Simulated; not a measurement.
C5H6O can be A, `C#CCC(C)=O`, or B, `C=C1OC=C1C`.

Program: an electronic-structure code. Geometries: PBE0-D4/def2-TZVP. ΔE: electronic, gas phase. CCSD(T)/CBS is the MP2 limit (def2-TZVPP, def2-QZVPP) plus CCSD(T) − MP2 in def2-TZVPP, frozen cores. Functionals use def2-TZVPP. Each species was taken in one conformer, which may not be the lowest.

Question: Which is lower in electronic energy at CCSD(T)/CBS, and by how much? (Best estimate.)

Answer: the program gave: A, by 13.9 kcal/mol.

Question: Give E(B) − E(A) in kcal/mol with CCSD(T)/def2-TZVPP, PBE0-D4, ωB97M-V, B2PLYP, PBE-D4, MP2/def2-TZVPP, r2SCAN-D4. (Estimate.)

Answer: Computed: CCSD(T)/def2-TZVPP 14.0, PBE0-D4 8.5, ωB97M-V 13.2, B2PLYP 15.1, PBE-D4 7.8, MP2/def2-TZVPP 15.6, r2SCAN-D4 10.7. None reverses the order clearly.

Largest T1 diagnostic: 0.014.

In def2-TZVPP, CCSD(T) changes the Hartree–Fock value by −6.4 kcal/mol (the triples alone add −1.2 kcal/mol) and MP2 changes it by −4.9 kcal/mol.

Wall-clock times of runs on species here (12 atoms): PBE0-D4/def2-TZVPP single point (2 runs), 1.6 to 2.8 s each; CCSD(T)/def2-TZVPP single point (2 runs), 57 s to 3.7 min each. They ran on 4 threads of Arm Neoverse V1 or Intel Xeon 6975P-C. The hosts were shared with other jobs. The program was a development build.
